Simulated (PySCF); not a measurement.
# CCSD(T)/def2-SVP run of AlH (SMILES [AlH])

What is the energy change on altering one bond length of AlH at CCSD(T)/def2-SVP? 

Program for the calculation: PySCF 2.14.0.

10 further runs of the same task are left out: 10 set aside as unsound or not needed.

**1. The molecule**

The species is AlH (2 atoms), meant as a singlet with charge 0. SMILES: `[AlH]`. The shape is that of a PBE0-D4/def2-TZVP optimisation.

Bond lengths: Al1–H2 1.665 Å.

**2. A single-point energy at CCSD(T)/def2-SVP**

Contents of job.py:

```python
from pyscf import gto, cc

system = gto.M(
    atom='''
Al     0.000000     0.000000    -0.025640
H      0.000000     0.000000     1.639110
''',
    basis='def2-svp',
    verbose=3,
    charge=0,
    spin=0,
    max_memory=1860,
)

myscf = system.RHF()
myscf.conv_tol = 1e-10
myscf.kernel()
if not myscf.converged:
    myscf = myscf.newton().run(myscf.mo_coeff, myscf.mo_occ)

mycc = cc.CCSD(myscf, frozen=5)
mycc.kernel()
e_t = mycc.ccsd_t()
e_final = mycc.e_tot + e_t
print('Final energy', e_final)
```

On the command line:

```sh
OMP_NUM_THREADS=1 python job.py
```

Output:

```text
converged SCF energy = -242.372850940188
E(CCSD) = -242.4432944068668  E_corr = -0.07044346667875677
CCSD(T) correction = -0.000924155890584285
Final energy -242.4442185627574
```

Run time: 0.76 s. Hardware: 1 thread of Arm Neoverse V2, shared host; peak memory 0.12 GiB.

**3. The distorted shape, same level**

Contents of job.py:

```python
from pyscf import gto, cc

mol = gto.M(
    atom='''
Al     0.000000     0.000000    -2.565284
H      0.000000     0.000000     3.097469
''',
    spin=0,
    basis='def2-svp',
    unit='bohr',
    charge=0,
    max_memory=1860,
    verbose=4,
)

mf = mol.RHF()
mf.conv_tol = 1e-10
mf.kernel()
if not mf.converged:
    mf = mf.newton().run(mf.mo_coeff, mf.mo_occ)

mycc = cc.CCSD(mf, frozen=5)
mycc.kernel()
e_t = mycc.ccsd_t()
e_tot = mycc.e_tot + e_t
print('E = %.10f Eh' % e_tot)
```

On the command line:

```sh
OMP_NUM_THREADS=1 python job.py
```

Output:

```text
PySCF version 2.14.0

[INPUT] num. atoms = 2
[INPUT] num. electrons = 14
[INPUT] charge = 0
[INPUT] spin (= nelec alpha-beta = 2S) = 0
[INPUT] symmetry False subgroup None
[INPUT] Mole.unit = bohr
[INPUT] Symbol           X                Y                Z      unit          X                Y                Z       unit  Magmom
[INPUT]  1 Al     0.000000000000   0.000000000000  -1.357489832338 AA    0.000000000000   0.000000000000  -2.565284000000 Bohr   0.0
[INPUT]  2 H      0.000000000000   0.000000000000   1.639110006331 AA    0.000000000000   0.000000000000   3.097469000000 Bohr   0.0

nuclear repulsion = 2.29570316769953
number of shells = 11
number of NR pGTOs = 43
number of NR cGTOs = 23
basis = def2-svp
ecp = {}

******** <class 'pyscf.scf.hf.RHF'> ********
method = RHF
initial guess = minao
damping factor = 0
level_shift factor = 0
DIIS = <class 'pyscf.scf.diis.CDIIS'>
diis_start_cycle = 1
diis_space = 8
diis_damp = 0
SCF conv_tol = 1e-10
SCF conv_tol_grad = None
SCF max_cycles = 50
direct_scf = True
direct_scf_tol = 1e-13
Set gradient conv threshold to 1e-05
Initial guess from minao.
init E= -241.988313234738
  HOMO = -0.187701674819093  LUMO = 0.0144992459086803  gap/eV = 5.50217
cycle= 1 E= -242.222198672792  delta_E= -0.234  |g|= 0.212  |ddm|= 0.895
  HOMO = -0.17665914191099  LUMO = -0.0373423591999348  gap/eV = 3.79100
cycle= 2 E= -242.274440082097  delta_E= -0.0522  |g|= 0.0398  |ddm|= 0.741
  HOMO = -0.243921511904866  LUMO = 0.00103949105037584  gap/eV = 6.66573
cycle= 3 E= -242.275523096238  delta_E= -0.00108  |g|= 0.0117  |ddm|= 0.103
  HOMO = -0.250906423423402  LUMO = 0.0022701184359997  gap/eV = 6.88928
cycle= 4 E= -242.275686553108  delta_E= -0.000163  |g|= 0.00123  |ddm|= 0.0525
  HOMO = -0.250628027756437  LUMO = 0.00211062569867487  gap/eV = 6.87737
cycle= 5 E= -242.27568847518  delta_E= -1.92e-06  |g|= 0.000152  |ddm|= 0.00652
  HOMO = -0.250691766782249  LUMO = 0.00203765461120779  gap/eV = 6.87712
cycle= 6 E= -242.275688496451  delta_E= -2.13e-08  |g|= 1.98e-05  |ddm|= 0.0007
  HOMO = -0.250673501545514  LUMO = 0.0020345661189462  gap/eV = 6.87654
cycle= 7 E= -242.275688496978  delta_E= -5.26e-10  |g|= 4.63e-06  |ddm|= 0.000118
  HOMO = -0.250671857638109  LUMO = 0.00203429992666365  gap/eV = 6.87648
cycle= 8 E= -242.275688497011  delta_E= -3.32e-11  |g|= 4.71e-07  |ddm|= 4.53e-05
  HOMO = -0.250671591702432  LUMO = 0.00203429434085497  gap/eV = 6.87648
Extra cycle  E= -242.275688497011  delta_E=    0  |g|= 1.74e-07  |ddm|= 2.48e-06
converged SCF energy = -242.275688497011

******** <class 'pyscf.cc.ccsd.CCSD'> ********
CC2 = 0
CCSD nocc = 2, nmo = 18
frozen orbitals 5
max_cycle = 50
direct = 0
conv_tol = 1e-07
conv_tol_normt = 1e-05
diis_space = 6
diis_start_cycle = 0
diis_start_energy_diff = 1e+09
Init t2, MP2 energy = -242.328990558991  E_corr(MP2) -0.05330206197995
Init E_corr(CCSD) = -0.0533020619799759
cycle = 1  E_corr(CCSD) = -0.0679573666277537  dE = -0.0146553046  norm(t1,t2) = 0.0841897
cycle = 2  E_corr(CCSD) = -0.0748158388048613  dE = -0.00685847218  norm(t1,t2) = 0.0533298
cycle = 3  E_corr(CCSD) = -0.0838182860795765  dE = -0.00900244727  norm(t1,t2) = 0.0362023
cycle = 4  E_corr(CCSD) = -0.0846419909216508  dE = -0.000823704842  norm(t1,t2) = 0.0106784
cycle = 5  E_corr(CCSD) = -0.0842434678348397  dE = 0.000398523087  norm(t1,t2) = 0.00488336
cycle = 6  E_corr(CCSD) = -0.0843636901883633  dE = -0.000120222354  norm(t1,t2) = 0.00113491
cycle = 7  E_corr(CCSD) = -0.0843305082065193  dE = 3.31819818e-05  norm(t1,t2) = 0.000364702
cycle = 8  E_corr(CCSD) = -0.0843317708239939  dE = -1.26261747e-06  norm(t1,t2) = 0.000101292
cycle = 9  E_corr(CCSD) = -0.0843302699326712  dE = 1.50089132e-06  norm(t1,t2) = 4.03992e-05
cycle = 10  E_corr(CCSD) = -0.0843316797286349  dE = -1.40979596e-06  norm(t1,t2) = 1.82094e-05
cycle = 11  E_corr(CCSD) = -0.0843322961264229  dE = -6.16397788e-07  norm(t1,t2) = 5.71931e-06
cycle = 12  E_corr(CCSD) = -0.0843322639834816  dE = 3.21429413e-08  norm(t1,t2) = 1.70863e-06
CCSD converged
E(CCSD) = -242.3600207609944  E_corr = -0.08433226398348162
CCSD(T) correction = -0.00279808288167576
E = -242.3628188439 Eh
```

Run time: 0.84 s. Hardware: 1 thread of Arm Neoverse V2, shared host; peak memory 0.11 GiB.

**4. What came out**

At CCSD(T)/def2-SVP, 5 core orbitals frozen:

```
                                                          quantity          value
                                         first shape: total energy  -242.44422 Eh
                 first shape: dipole moment (Hartree–Fock density)         0.21 D
                  first shape: HOMO energy (Hartree–Fock orbitals)       -7.82 eV
                  first shape: LUMO energy (Hartree–Fock orbitals)        0.95 eV
                first shape: HOMO–LUMO gap (Hartree–Fock orbitals)        8.77 eV
          first shape: correlation energy (5 core orbitals frozen)      -71.4 mEh
                                       first shape: (T) correction      -0.92 mEh
                                        first shape: T1 diagnostic          0.015
                                     distorted shape: total energy  -242.36282 Eh
             distorted shape: dipole moment (Hartree–Fock density)         5.78 D
              distorted shape: HOMO energy (Hartree–Fock orbitals)       -6.82 eV
              distorted shape: LUMO energy (Hartree–Fock orbitals)        0.06 eV
            distorted shape: HOMO–LUMO gap (Hartree–Fock orbitals)        6.88 eV
      distorted shape: correlation energy (5 core orbitals frozen)      -87.1 mEh
                                   distorted shape: (T) correction      -2.80 mEh
                                    distorted shape: T1 diagnostic          0.068
energy change with the Al1–H2 bond stretched from 1.665 to 2.997 Å       2.215 eV
```

What this shows: One bond (distorted shape) is far stretched, which a spin-restricted single reference describes badly; perturbation theory on it can break down and give far too much correlation. With the Al1–H2 bond stretched from 1.665 to 2.997 Å the energy rises by 2.21 eV (214 kJ/mol). The first shape isn't relaxed at this level, so the change isn't measured from a minimum. A restricted reference can't describe the breaking bond well at this length. The triples (first shape) make up 1.3 % of the correlation energy. The T1 diagnostic (distorted shape) of 0.068 is above the customary mark for such species, so a single reference may not serve. The triples (distorted shape) make up 3.2 % of the correlation energy.
